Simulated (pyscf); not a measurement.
Thermochemistry of product channels of `[GaH2][SeH]` + `[ClH]` on the singlet surface, in eV, from ωB97M-D3(BJ)/def2-TZVP energies (ideal gas, 1 atm, RRHO with modes under 100 cm⁻¹ raised to 100, one conformer, R ln 2 for chiral ones without a mode under 150 cm⁻¹). Optimised with ωB97X-D3(BJ)/def2-SVP in PySCF.

```csv
products,ΔE,ΔH(298 K),ΔG(600 K),ΔG(1200 K)
`[SeH2]` + `[Cl][GaH2]`,?,-0.21,-0.24,-0.23
`[Cl][GaH][SeH]` + `[H][H]`,?,-1.07,-0.96,-0.89
```

Task: Fill in the missing entries.

Result: 
- `[SeH2]` + `[Cl][GaH2]`, ΔE: -0.19
- `[Cl][GaH][SeH]` + `[H][H]`, ΔE: -1.04

These are energies of the channels, which say nothing of barriers. Elements up to Kr have no core potential and no relativistic terms here.
